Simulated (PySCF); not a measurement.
acetic acid cation (C2H4O2), SMILES C(O)(C)=O (connectivity only; charge and spin as stated), charge +1, multiplicity 2.

Geometry: B3LYP-D3(BJ)/def2-SVP. The spin state was assumed, not searched. One conformer was computed; it need not be the lowest.

Two levels are set side by side: PBE/def2-TZVPD (PySCF) and PBE0/def2-TZVPD (PySCF). Same geometry, gas phase. Differences are taken from unrounded values.

```tsv
quantity	PBE0	PBE	PBE minus PBE0
α-spin orbital gap (eV)	9.96	7.10	-2.85
β-spin orbital gap (eV)	5.08	1.74	-3.34
mean polarisability (bohr³)	30.6	32.9	2.4
```

PBE's more diffuse valence density responds more strongly to a field. Differences between two approximate levels are no errors against the true value.

Rough cost on one machine, each run with all the roots and properties that it gave: PBE0 against PBE within a factor of 2.
